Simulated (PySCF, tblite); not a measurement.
# C₂H₂O: bond homolysis

Aim: compute the bond homolysis of C₂H₂O (`C#CO`).

Computed with tblite 0.8.0 and PySCF 2.14.0 and routines of our own; the level stands in each step. Atoms count from 0.

## Step 1: The starting structure

5 atoms, charge 0, multiplicity 1; geometry from: start built from the parent or by distance geometry.

## Step 2: Geometry optimisation with GFN2-xTB

The job: settings as JSON, then the geometry in Å.

```
{"job": {"kind": "relax", "xc": "GFN2-xTB", "basis": "xTB"}, "charge": 0, "multiplicity": 1}
C      1.164400     0.033500    -0.279100
C     -0.077200    -0.030500    -0.170500
O     -1.414800    -0.117800     0.014100
H      2.197300     0.111500    -0.405600
H     -1.852300     0.009000     0.935700
```

Launch:

```
> OMP_NUM_THREADS=1 python redox_run.py task.json out
```

The driver reads the jobs from task.json and runs them one after another.

The program printed:

```text
step      E/eV     max force
  0    -252.09527    5.174
  1    -251.95542   10.654
  2    -252.35301    1.215
  3    -252.40736    0.786
  4    -252.47225    0.481
  5    -252.47863    0.305
  6    -252.48217    0.155
  7    -252.48252    0.111
  8    -252.48353    0.190
  9    -252.48472    0.287
 10    -252.48574    0.236
 11    -252.48615    0.077
 12    -252.48618    0.008
```

The steps of the relaxation: (the energy doesn't fall at every step)

```
step  energy from step 0 (eV)  largest force (eV/Å)
   0                   0.0000                5.1740
   1                   0.1398               10.6538
   2                  -0.2577                1.2154
   3                  -0.3121                0.7863
   4                  -0.3770                0.4807
   5                  -0.3834                0.3050
   6                  -0.3869                0.1555
   7                  -0.3872                0.1107
   8                  -0.3883                0.1902
   9                  -0.3895                0.2874
  10                  -0.3905                0.2359
  11                  -0.3909                0.0768
  12                  -0.3909                0.0076
```

Distances of close pairs at the start and the end, largest changes first:

```
 bond  before (Å)  after (Å)  change (Å)
O2–H4       1.028      0.964      -0.064
C0–C1       1.248      1.196      -0.052
C1–O2       1.353      1.304      -0.049
C0–H3       1.044      1.045      +0.002
```

The end geometry stands in the next job.

## Step 3: Harmonic vibrations with GFN2-xTB

The job: settings as JSON, then the geometry in Å.

```
{"job": {"kind": "ir", "xc": "GFN2-xTB", "basis": "xTB"}, "charge": 0, "multiplicity": 1}
C      1.085629     0.042145    -0.250126
C     -0.100944    -0.032790    -0.120860
O     -1.398871    -0.121220    -0.025017
H      2.119182     0.103540    -0.393685
H     -1.687753     0.014030     0.884178
```

The program printed:

```text
mode    cm-1     km/mol
  1     270.1     26.45
  2     298.8     11.72
  3     592.9     14.70
  4     634.5     29.11
  5    1086.7    140.71
  6    1154.4    148.91
  7    2352.1    200.51
  8    3435.4     26.84
  9    3501.9     21.23
ZPE 79.713  H(298)-E 92.866  G(298)-E 17.638 kJ/mol  S 252.31 J/(mol K)
```

The strongest bands and the atoms that carry them (share of the mass-weighted mode):

```
cm⁻¹  km/mol             atoms
 270    26.4  C1 59 %, C0 26 %
 593    14.7  H3 80 %, C1 12 %
 634    29.1           H3 85 %
1087   140.7  O2 57 %, C0 30 %
1154   148.9           H4 84 %
2352   200.5  C1 61 %, C0 28 %
3435    26.8  H3 86 %, C0 13 %
3502    21.2           H4 94 %
```

## Step 4: Relaxing the molecule at PBE0-D3(BJ)/def2-SVP

The job: settings as JSON, then the geometry in Å.

```
{"job": {"xc": "PBE0", "basis": "def2-SVP", "d3": "d3bj", "grid": 1, "kind": "geom"}, "charge": 0, "multiplicity": 1}
C      1.085629     0.042145    -0.250126
C     -0.100944    -0.032790    -0.120860
O     -1.398871    -0.121220    -0.025017
H      2.119182     0.103540    -0.393685
H     -1.687753     0.014030     0.884178
```

The program printed:

```text
step   0  E = -152.25227413  max force = 0.033323
step   1  E = -152.25327238  max force = 0.003783
step   2  E = -152.25328421  max force = 0.000666
step   3  E = -152.25328787  max force = 0.000447
optimisation converged
```

It took 2.3 s on 1 thread of Arm Neoverse V1, shared host.

Relaxation path:

```
step  energy from step 0 (eV)  largest force component (eV/Å)
   0                   0.0000                          1.7135
   1                  -0.0272                          0.1945
   2                  -0.0275                          0.0342
   3                  -0.0276                          0.0230
```

Close pairs (by a distance rule), those that changed most:

```
 bond  before (Å)  after (Å)  change (Å)
C0–H3       1.045      1.072      +0.027
C0–C1       1.196      1.209      +0.013
C1–O2       1.304      1.301      -0.004
O2–H4       0.964      0.966      +0.003
```

The next job starts from the end point, and lists it.

```
                         at the end point                value
  point group (found at 0.08 Å tolerance)                   Cs
rotational constants (GHz, main isotopes)  668.1, 9.747, 9.607
                        dipole moment (D)                 1.85
```

## Step 5: Harmonic vibrations (C2H2O): PBE0-D3(BJ)/def2-SVP

The job: settings as JSON, then the geometry in Å.

```
{"job": {"xc": "PBE0", "basis": "def2-SVP", "d3": "d3bj", "grid": 2, "kind": "hessian"}, "charge": 0, "multiplicity": 1}
C      1.078890     0.045718    -0.274678
C     -0.117868    -0.036165    -0.120801
O     -1.409852    -0.136826    -0.008328
H      2.139882     0.117258    -0.410497
H     -1.672853     0.015718     0.908971
```

The program printed:

```text
coarse grid: 4504 points
cycle   1  E = -152.1744346525  dE =  4.442e-01  |g| = 4.960e-01  |ddm| = 2.530e+00
cycle   2  E = -152.1568226253  dE =  1.761e-02  |g| = 5.728e-01  |ddm| = 7.678e-01
cycle   3  E = -152.2202938473  dE = -6.347e-02  |g| = 1.351e-01  |ddm| = 4.562e-01
cycle   4  E = -152.2244821573  dE = -4.188e-03  |g| = 4.904e-02  |ddm| = 1.407e-01
cycle   5  E = -152.2249986545  dE = -5.165e-04  |g| = 1.025e-02  |ddm| = 4.164e-02
cycle   6  E = -152.2250238363  dE = -2.518e-05  |g| = 1.591e-03  |ddm| = 1.072e-02
cycle   7  E = -152.2250244954  dE = -6.591e-07  |g| = 1.149e-04  |ddm| = 1.761e-03
final grid: 44368 points
cycle   8  E = -152.2532914322  dE = -9.240e-06  |g| = 4.964e-03  |ddm| = 1.816e-02
cycle   9  E = -152.2532851907  dE =  6.242e-06  |g| = 7.463e-03  |ddm| = 8.821e-03
cycle  10  E = -152.2532962491  dE = -1.106e-05  |g| = 1.167e-03  |ddm| = 5.637e-03
cycle  11  E = -152.2532965830  dE = -3.339e-07  |g| = 2.490e-04  |ddm| = 1.078e-03
cycle  12  E = -152.2532965971  dE = -1.403e-08  |g| = 5.064e-05  |ddm| = 2.318e-04
cycle  13  E = -152.2532965977  dE = -6.841e-10  |g| = 4.481e-06  |ddm| = 4.901e-05
cycle  14  E = -152.2532965977  dE = -5.571e-12  |g| = 4.894e-07  |ddm| = 5.886e-06
converged SCF energy = -152.2532965977

mode    cm-1
  1     409.7
  2     473.2
  3     580.2
  4     684.2
  5    1133.1
  6    1229.0
  7    2317.9
  8    3510.5
  9    3837.5
ZPE 84.787  H(298)-E 96.992  G(298)-E 23.515 kJ/mol  S 246.44 J/(mol K)
```

It took 9.2 s on 1 thread of Arm Neoverse V1, shared host; peak memory 0.66 GiB.

Zero-point energy 84.79 kJ/mol (xTB gave 79.71).

## Step 6: Single point (C2H2O): M06-2X/def2-TZVP

Geometry: PBE0-D3(BJ)/def2-SVP.

The job: settings as JSON, then the geometry in Å.

```
{"job": {"kind": "sp", "xc": "M06-2X", "basis": "def2-TZVP", "grid": 3}, "charge": 0, "multiplicity": 1}
C      1.078890     0.045718    -0.274678
C     -0.117868    -0.036165    -0.120801
O     -1.409852    -0.136826    -0.008328
H      2.139882     0.117258    -0.410497
H     -1.672853     0.015718     0.908971
```

The program printed:

```text
coarse grid: 20488 points
cycle   1  E = -152.5022508374  dE =  5.132e-01  |g| = 4.624e-01  |ddm| = 2.417e+00
cycle   2  E = -152.5084654417  dE = -6.215e-03  |g| = 4.374e-01  |ddm| = 6.008e-01
cycle   3  E = -152.5428431827  dE = -3.438e-02  |g| = 9.524e-02  |ddm| = 3.448e-01
cycle   4  E = -152.5447233938  dE = -1.880e-03  |g| = 4.038e-02  |ddm| = 7.018e-02
cycle   5  E = -152.5450496428  dE = -3.262e-04  |g| = 9.149e-03  |ddm| = 4.320e-02
cycle   6  E = -152.5450654912  dE = -1.585e-05  |g| = 2.318e-03  |ddm| = 8.203e-03
cycle   7  E = -152.5450668277  dE = -1.336e-06  |g| = 3.007e-04  |ddm| = 2.750e-03
final grid: 61936 points
cycle   8  E = -152.5454812683  dE = -3.981e-06  |g| = 9.276e-04  |ddm| = 1.534e-02
cycle   9  E = -152.5454812491  dE =  1.922e-08  |g| = 1.009e-03  |ddm| = 1.690e-03
cycle  10  E = -152.5454814568  dE = -2.078e-07  |g| = 2.178e-04  |ddm| = 6.057e-04
cycle  11  E = -152.5454814656  dE = -8.763e-09  |g| = 1.297e-04  |ddm| = 2.130e-04
cycle  12  E = -152.5454814689  dE = -3.340e-09  |g| = 1.725e-05  |ddm| = 1.398e-04
converged SCF energy = -152.5454814689
```

It took 2.8 s on 1 thread of Arm Neoverse V1, shared host.

## Step 7: Optimising the geometry with GFN2-xTB

This step treats C2H radical, labelled `[C]#C` (the label fixes atoms and charge, not where charge and spin sit).

The job: settings as JSON, then the geometry in Å.

```
{"job": {"kind": "relax", "xc": "GFN2-xTB", "basis": "xTB"}, "charge": 0, "multiplicity": 2}
C      1.095100     0.039600    -0.280000
C     -0.128600    -0.027500    -0.143800
H      2.157300     0.109600    -0.407300
```

The program printed:

```text
step      E/eV     max force
  0    -124.47834    4.156
  1    -124.20685   11.227
  2    -124.56479    1.045
  3    -124.57047    0.290
  4    -124.57109    0.025
  5    -124.57109    0.010
  6    -124.57110    0.017
  7    -124.57110    0.032
  8    -124.57111    0.037
  9    -124.57112    0.022
 10    -124.57112    0.005
```

The steps of the relaxation: (the energy doesn't fall at every step)

```
step  energy from step 0 (eV)  largest force (eV/Å)
   0                   0.0000                4.1564
   1                   0.2715               11.2271
   2                  -0.0864                1.0445
   3                  -0.0921                0.2897
   4                  -0.0927                0.0246
   5                  -0.0927                0.0102
   6                  -0.0928                0.0166
   7                  -0.0928                0.0323
   8                  -0.0928                0.0371
   9                  -0.0928                0.0221
  10                  -0.0928                0.0052
```

Close pairs (by a distance rule), those that changed most:

```
 bond  before (Å)  after (Å)  change (Å)
C0–C1       1.233      1.192      -0.041
C0–H2       1.072      1.059      -0.013
```

The next job starts from the end point, and lists it.

## Step 8: Infrared spectrum with GFN2-xTB

The job: settings as JSON, then the geometry in Å.

```
{"job": {"kind": "ir", "xc": "GFN2-xTB", "basis": "xTB"}, "charge": 0, "multiplicity": 2}
C      1.085239     0.043309    -0.282166
C     -0.096774    -0.027651    -0.145890
H      2.135402     0.106078    -0.403027
```

The program printed:

```text
mode    cm-1     km/mol
  1     396.7      5.53
  2     396.8      5.53
  3    2203.5      0.65
  4    3231.8     27.09
ZPE 37.257  H(298)-E 47.575  G(298)-E -15.689 kJ/mol  S 212.19 J/(mol K)
```

The strongest bands and the atoms that carry them (share of the mass-weighted mode):

```
cm⁻¹  km/mol                      atoms
 397     5.5           H2 73 %, C0 22 %
 397     5.5           H2 73 %, C0 22 %
2204     0.7  C1 51 %, C0 39 %, H2 10 %
3232    27.1           H2 86 %, C0 13 %
```

## Step 9: Relaxing the molecule at PBE0-D3(BJ)/def2-SVP

This step treats C2H radical, labelled `[C]#C` (the label fixes atoms and charge, not where charge and spin sit).

The job: settings as JSON, then the geometry in Å.

```
{"job": {"xc": "PBE0", "basis": "def2-SVP", "d3": "d3bj", "grid": 1, "kind": "geom"}, "charge": 0, "multiplicity": 2}
C      1.085239     0.043309    -0.282166
C     -0.096774    -0.027651    -0.145890
H      2.135402     0.106078    -0.403027
```

The program printed:

```text
step   0  E = -76.45020661  max force = 0.043169
step   1  E = -76.45123675  max force = 0.003232
step   2  E = -76.45124035  max force = 0.000353
optimisation converged
```

Run time: 0.92 s. Hardware: 1 thread of Arm Neoverse V1, shared host.

The steps of the relaxation:

```
step  energy from step 0 (eV)  largest force component (eV/Å)
   0                   0.0000                          2.2198
   1                  -0.0280                          0.1662
   2                  -0.0281                          0.0182
```

Close pairs (by a distance rule), those that changed most:

```
 bond  before (Å)  after (Å)  change (Å)
C0–C1       1.192      1.212      +0.020
C0–H2       1.059      1.076      +0.017
```

The final coordinates are the input of the step that follows.

```
                         at the end point           value
  point group (found at 0.08 Å tolerance)           Cinfv
rotational constants (GHz, main isotopes)  43.738, 43.738
                        dipole moment (D)            0.75
                                     ⟨S²⟩           0.792
```

## Step 10: Harmonic vibrations (C₂H radical): PBE0-D3(BJ)/def2-SVP

The job: settings as JSON, then the geometry in Å.

```
{"job": {"xc": "PBE0", "basis": "def2-SVP", "d3": "d3bj", "grid": 2, "kind": "hessian"}, "charge": 0, "multiplicity": 2}
C      1.086379     0.043477    -0.282155
C     -0.115745    -0.029798    -0.143862
H      2.153450     0.108129    -0.405027
```

The program printed:

```text
coarse grid: 2792 points
cycle   1  E = -76.4114260701  dE =  1.484e-01  |g| = 2.081e-01  |ddm| = 1.437e+00
cycle   2  E = -76.3891816480  dE =  2.224e-02  |g| = 2.974e-01  |ddm| = 5.914e-01
cycle   3  E = -76.4318395880  dE = -4.266e-02  |g| = 9.464e-02  |ddm| = 2.775e-01
cycle   4  E = -76.4370578030  dE = -5.218e-03  |g| = 1.447e-02  |ddm| = 8.848e-02
cycle   5  E = -76.4374613639  dE = -4.036e-04  |g| = 6.845e-03  |ddm| = 2.937e-02
cycle   6  E = -76.4376564158  dE = -1.951e-04  |g| = 3.987e-03  |ddm| = 2.289e-02
cycle   7  E = -76.4377567265  dE = -1.003e-04  |g| = 5.903e-04  |ddm| = 2.945e-02
cycle   8  E = -76.4377581422  dE = -1.416e-06  |g| = 8.856e-05  |ddm| = 3.456e-03
final grid: 27792 points
cycle   9  E = -76.4512427502  dE = -5.195e-06  |g| = 1.520e-03  |ddm| = 5.373e-03
cycle  10  E = -76.4512421083  dE =  6.419e-07  |g| = 1.964e-03  |ddm| = 2.729e-03
cycle  11  E = -76.4512438716  dE = -1.763e-06  |g| = 6.782e-04  |ddm| = 1.788e-03
cycle  12  E = -76.4512441402  dE = -2.687e-07  |g| = 4.967e-05  |ddm| = 5.921e-04
cycle  13  E = -76.4512441475  dE = -7.230e-09  |g| = 3.079e-05  |ddm| = 1.173e-04
cycle  14  E = -76.4512441527  dE = -5.203e-09  |g| = 1.270e-05  |ddm| = 1.539e-04
cycle  15  E = -76.4512441537  dE = -1.029e-09  |g| = 1.868e-06  |ddm| = 9.894e-05
cycle  16  E = -76.4512441537  dE = -1.621e-11  |g| = 8.208e-07  |ddm| = 1.058e-05
converged SCF energy = -76.4512441537

mode    cm-1
  1     541.0
  2     544.9
  3    2105.2
  4    3475.5
ZPE 39.875  H(298)-E 49.573  G(298)-E -12.734 kJ/mol  S 208.98 J/(mol K)
```

It took 4 s on 1 thread of Arm Neoverse V1, shared host.

Zero-point energy 39.88 kJ/mol (xTB gave 37.26).

## Step 11: Single point (C2H radical): M06-2X/def2-TZVP

Geometry: PBE0-D3(BJ)/def2-SVP.

The job: settings as JSON, then the geometry in Å.

```
{"job": {"kind": "sp", "xc": "M06-2X", "basis": "def2-TZVP", "grid": 3}, "charge": 0, "multiplicity": 2}
C      1.086379     0.043477    -0.282155
C     -0.115745    -0.029798    -0.143862
H      2.153450     0.108129    -0.405027
```

The program printed:

```text
coarse grid: 12832 points
cycle   1  E = -76.5811741499  dE =  1.709e-01  |g| = 1.924e-01  |ddm| = 1.085e+00
cycle   2  E = -76.5890813546  dE = -7.907e-03  |g| = 1.810e-01  |ddm| = 6.105e-01
cycle   3  E = -76.6027817250  dE = -1.370e-02  |g| = 7.568e-02  |ddm| = 1.613e-01
cycle   4  E = -76.6060249928  dE = -3.243e-03  |g| = 1.490e-02  |ddm| = 1.416e-01
cycle   5  E = -76.6064001575  dE = -3.752e-04  |g| = 7.293e-03  |ddm| = 5.173e-02
cycle   6  E = -76.6065281196  dE = -1.280e-04  |g| = 3.956e-03  |ddm| = 1.506e-02
cycle   7  E = -76.6066016771  dE = -7.356e-05  |g| = 1.531e-03  |ddm| = 2.124e-02
cycle   8  E = -76.6066066780  dE = -5.001e-06  |g| = 8.756e-04  |ddm| = 1.005e-02
final grid: 38048 points
cycle   9  E = -76.6069275983  dE = -3.312e-06  |g| = 9.405e-04  |ddm| = 6.768e-03
cycle  10  E = -76.6069278245  dE = -2.262e-07  |g| = 9.534e-04  |ddm| = 5.433e-03
cycle  11  E = -76.6069282733  dE = -4.488e-07  |g| = 3.471e-04  |ddm| = 1.209e-03
cycle  12  E = -76.6069284094  dE = -1.361e-07  |g| = 1.892e-04  |ddm| = 1.071e-03
cycle  13  E = -76.6069285352  dE = -1.258e-07  |g| = 8.626e-05  |ddm| = 9.481e-04
cycle  14  E = -76.6069285770  dE = -4.180e-08  |g| = 3.662e-05  |ddm| = 5.407e-04
cycle  15  E = -76.6069285876  dE = -1.060e-08  |g| = 2.603e-05  |ddm| = 3.598e-04
cycle  16  E = -76.6069285957  dE = -8.140e-09  |g| = 1.285e-05  |ddm| = 3.627e-04
converged SCF energy = -76.6069285957
```

It took 2.6 s on 1 thread of Arm Neoverse V1, shared host.

## Step 12: Optimising the geometry with GFN2-xTB

This step treats C₂HO radical, labelled `C#C[O]` (the label fixes atoms and charge, not where charge and spin sit).

The job: settings as JSON, then the geometry in Å.

```
{"job": {"kind": "relax", "xc": "GFN2-xTB", "basis": "xTB"}, "charge": 0, "multiplicity": 2}
C      1.095100     0.039600    -0.280000
C     -0.128600    -0.027500    -0.143800
O     -1.392400    -0.144400    -0.005100
H      2.137400     0.131900    -0.431100
```

The program printed:

```text
step      E/eV     max force
  0    -237.18419    6.379
  1    -236.98859   13.619
  2    -237.48594    2.237
  3    -237.51757    0.740
  4    -237.52221    0.291
  5    -237.52322    0.192
  6    -237.52346    0.055
  7    -237.52355    0.061
  8    -237.52371    0.075
  9    -237.52377    0.041
 10    -237.52379    0.014
 11    -237.52380    0.015
 12    -237.52381    0.035
 13    -237.52384    0.056
 14    -237.52388    0.061
 15    -237.52391    0.036
 16    -237.52392    0.008
```

The steps of the relaxation: (the energy doesn't fall at every step)

```
step  energy from step 0 (eV)  largest force (eV/Å)
   0                   0.0000                6.3794
   1                   0.1956               13.6195
   2                  -0.3017                2.2366
   3                  -0.3334                0.7403
   4                  -0.3380                0.2912
   5                  -0.3390                0.1921
   6                  -0.3393                0.0549
   7                  -0.3394                0.0612
   8                  -0.3395                0.0748
   9                  -0.3396                0.0415
  10                  -0.3396                0.0145
  11                  -0.3396                0.0152
  12                  -0.3396                0.0347
  13                  -0.3397                0.0557
  14                  -0.3397                0.0615
  15                  -0.3397                0.0363
  16                  -0.3397                0.0081
```

Close pairs (by a distance rule), those that changed most:

```
 bond  before (Å)  after (Å)  change (Å)
C1–O2       1.277      1.178      -0.099
C0–C1       1.233      1.249      +0.016
C0–H3       1.057      1.047      -0.010
```

The next job starts from the end point, and lists it.

## Step 13: Harmonic vibrations with GFN2-xTB

The job: settings as JSON, then the geometry in Å.

```
{"job": {"kind": "ir", "xc": "GFN2-xTB", "basis": "xTB"}, "charge": 0, "multiplicity": 2}
C      1.078702     0.049220    -0.293103
C     -0.158134    -0.044358    -0.144940
O     -1.324383    -0.132677    -0.005488
H      2.115336     0.127345    -0.416482
```

The program printed:

```text
mode    cm-1     km/mol
  1     278.8     56.38
  2     278.8     56.38
  3     491.2      0.08
  4     491.2      0.08
  5    1341.0     54.15
  6    2225.8    313.80
  7    3404.8     53.30
ZPE 50.910  H(298)-E 63.172  G(298)-E -8.596 kJ/mol  S 240.71 J/(mol K)
```

The strongest bands and the atoms that carry them (share of the mass-weighted mode):

```
cm⁻¹  km/mol                      atoms
 279    56.4  H3 43 %, C0 27 %, C1 27 %
 279    56.4  H3 43 %, C0 27 %, C1 27 %
 491     0.1  C1 44 %, H3 42 %, O2 13 %
 491     0.1  C1 44 %, H3 42 %, O2 13 %
1341    54.1           O2 48 %, C0 46 %
2226   313.8  C1 70 %, C0 14 %, O2 13 %
3405    53.3           H3 89 %, C0 11 %
```

## Step 14: Relaxing the molecule at PBE0-D3(BJ)/def2-SVP

This step treats C₂HO radical, labelled `C#C[O]` (the label fixes atoms and charge, not where charge and spin sit).

The job: settings as JSON, then the geometry in Å.

```
{"job": {"xc": "PBE0", "basis": "def2-SVP", "d3": "d3bj", "grid": 1, "kind": "geom"}, "charge": 0, "multiplicity": 2}
C      1.078702     0.049220    -0.293103
C     -0.158134    -0.044358    -0.144940
O     -1.324383    -0.132677    -0.005488
H      2.115336     0.127345    -0.416482
```

The program printed:

```text
step   0  E = -151.63671262  max force = 0.022544
step   1  E = -151.63781666  max force = 0.003391
step   2  E = -151.63782295  max force = 0.000071
optimisation converged
```

Wall time 2 s (1 thread of Arm Neoverse V1, shared host).

Along the way:

```
step  energy from step 0 (eV)  largest force component (eV/Å)
   0                   0.0000                          1.1593
   1                  -0.0300                          0.1744
   2                  -0.0302                          0.0037
```

Close pairs (by a distance rule), those that changed most:

```
 bond  before (Å)  after (Å)  change (Å)
C0–H3       1.047      1.073      +0.026
C0–C1       1.249      1.268      +0.019
C1–O2       1.178      1.180      +0.002
```

The end geometry stands in the next job.

```
                         at the end point           value
  point group (found at 0.08 Å tolerance)           Cinfv
rotational constants (GHz, main isotopes)  10.735, 10.735
                        dipole moment (D)            1.98
                                     ⟨S²⟩           0.762
```

(Continued in part 2 of 4.)
